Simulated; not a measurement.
Relaxing Tl3Zn

All numbers below come from DFT PBE, scalar-relativistic, plane waves, PAW.

The start puts Tl3Zn on the Li3N structure type (P6/mmm, No. 191), with Zn in place of N, Tl in place of Li, at a guessed volume.

Input of the last, converged step (default PAW datasets):

```yaml
crystal:
  lattice:
    - [5.4812748689, 0.0, 0.0]
    - [-2.7406374345, 4.7469232816, 0.0]
    - [0.0, 0.0, 5.326019857]
  atoms:
    - { symbol: Zn, position: [0.0, 0.0, 0.0] }
    - { symbol: Tl, position: [0.0, 0.0, 0.5] }
    - { symbol: Tl, position: [0.3333333333, 0.6666666667, 0.0] }
    - { symbol: Tl, position: [0.6666666667, 0.3333333333, 0.0] }
basis:
  ecutwfc: 420
kpoints:
  mp_grid: { grid: [12, 12, 10] }
hamiltonian:
  xc: pbe
scf:
  occupations: { method: gaussian, width: 0.1 }
output:
  forces: true
  stress: true
  eigenvalues: true
relax:
  adjacent_minimum: "off"
  f_tol: 0.01
  max_steps: 80
  cell: { stress_tol: 0.05 }
```

Launched as:

```bash
dft run input.yaml --threads 1 --pin off --max-ram 2560MiB --backend cpu --events-out ev --progress --plain --runs-dir out
```

Time: 82 s on 1 thread of Arm Neoverse V2, on a shared host, peak memory 0.63 GiB.

End of the output:

```
SCF converged after 6 iterations
Free energy (F): -37650.374930 eV
Harris-Foulkes:  -37650.374930 eV  (|F-HF|=7.28e-12)
Internal energy: -37650.361802 eV  (E = F + TS)
E sigma→0 (E₀):  -37650.368366 eV
Entropy (-TS):   -0.013127 eV (-3.282 meV/atom)
Fermi energy:    6.717448 eV
--- Per-component energies (eV) ---
  E_band       = -122.143502
  E_kinetic    = 1129.214480
  E_local      = -5641.708869  (includes V_loc(G=0)·N_el)
  E_nonlocal   = 1562.725452
  E_hartree    = 2257.207443
  E_xc         = -827.260060
  E_vxc        = -475.341344  (∫ρ·V_xc dr)
  E_paw        = -32318.075276  (= ΣΔE_a)
  E_vpaw       = -1211.447859  (= ΣTr[D̂ρ^β])
  E_aug_tail   = -0.000269  (compensation charges beyond the density's cutoff)
  E_ewald      = -3812.464704
  E_smearing   = -0.013127  (= −TS)
  E_closure    = 0.000000  (closes the sum)
  Σ components = -37650.374930   (vs F -37650.374930, Δ=0.00e0)
--- Forces (eV/Å), atoms counted from 1 ---
  atom   1  Zn     0.00000000     0.00000000     0.00000000
  atom   2  Tl     0.00000000     0.00000000     0.00000000
  atom   3  Tl     0.00000000     0.00000000     0.00000000
  atom   4  Tl     0.00000000     0.00000000     0.00000000
  max |Σ_I F_I| component: 1.73e-18 eV/Å
--- Stress (GPa, compression-positive) ---
        0.001504       0.000000       0.000000
        0.000000       0.001504       0.000000
        0.000000       0.000000       0.038779
  P = ⅓ Tr σ = 0.0139 GPa (0.139 kbar)
--- Relaxed structure (2 steps of the walk, 2 accepted, 1 SCFs on fresh bases) ---
  F+E_penalty+E_count = -37650.37492963 eV   max|allowed force component| = 3.021e-17 eV/Å   (the final SCF, on the basis selected at the relaxed cell)
  cell:  # Å, volume = 138.7616 Å³
    - [5.482421, 0.000000, 0.0]
    - [-2.741210, 4.747916, 0.0]
    - [0.0, 0.0, 5.330819]
  atoms:
    - { symbol: Zn, position: [0.000000, 0.000000, 0.0] }
    - { symbol: Tl, position: [0.000000, 0.000000, 0.500000] }
    - { symbol: Tl, position: [0.333333, 0.666667, 0.0] }
    - { symbol: Tl, position: [0.666667, 0.333333, 0.0] }
```

Absolute energies hang on the potentials; compare differences alone.

The result has space group P6/mmm (No. 191). Zn has 2 Tl at 2.67 Å and 6 Tl at 3.17 Å; around Tl on Wyckoff site b (1 atom of the primitive cell) lie 2 Zn at 2.67 Å; Tl on Wyckoff site c (2 atoms of the primitive cell) is coordinated by 3 Tl at 3.17 Å and 3 Zn at 3.17 Å.

Against the elements it lies at 0.28 eV/atom. Energies over the elements count from the elements' standard structures at the same level, with no empirical corrections.

The k mesh leaves about 4 meV/atom of noise in metals. Spin–orbit coupling is left out.

Symmetry constrained the relaxation, so the result can be a saddle point.